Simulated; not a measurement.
The C1–H3 bond of C2H6 (SMILES CC) is stretched (multiplicity 1, the rest rigid).
Geometry at rest (charge 0, multiplicity 1):
```json
[
 {"atom": "C", "x (Å)": "-0.7587", "y (Å)": "0.0812", "z (Å)": "-0.0131"},
 {"atom": "C", "x (Å)": "0.7587", "y (Å)": "-0.0812", "z (Å)": "0.0131"},
 {"atom": "H", "x (Å)": "-1.2187", "y (Å)": "-0.6010", "z (Å)": "-0.7308"},
 {"atom": "H", "x (Å)": "-1.0444", "y (Å)": "1.0969", "z (Å)": "-0.2942"},
 {"atom": "H", "x (Å)": "-1.1970", "y (Å)": "-0.1254", "z (Å)": "0.9654"},
 {"atom": "H", "x (Å)": "1.0444", "y (Å)": "-1.0969", "z (Å)": "0.2942"},
 {"atom": "H", "x (Å)": "1.2187", "y (Å)": "0.6010", "z (Å)": "0.7308"},
 {"atom": "H", "x (Å)": "1.1970", "y (Å)": "0.1254", "z (Å)": "-0.9654"}
]
```

Cores are frozen in the correlated methods.

The values were computed with an electronic-structure code. Values without a source in brackets are computed.

Energies above the point at 1.092 Å (the B3LYP-D3(BJ) bond length), FIC-MRCISD+Q on CASSCF(2,2)/cc-pVTZ (kcal/mol): 5.57 at 0.983 Å; 3.72 at 1.201 Å; 113.15 at 3.494 Å.

Q: Take the last value as the depth D of a Morse curve D(1 − e^(−a(R − R₀)))², fit a and R₀ to the two near points, and test it at 1.474 and 1.911 Å.

A: 
With D = 113.2, both near points (counted from the curve's value at 1.092 Å) are met by a = 1.83 Å⁻¹ and R₀ = 1.092 Å, so k = 2Da² = 761 kcal/(mol Å²). The curve then gives 28.7 and 68.4 kcal/mol; the level itself gives 28.6 and 70.3, so Morse is off by 0.1 and -1.9.
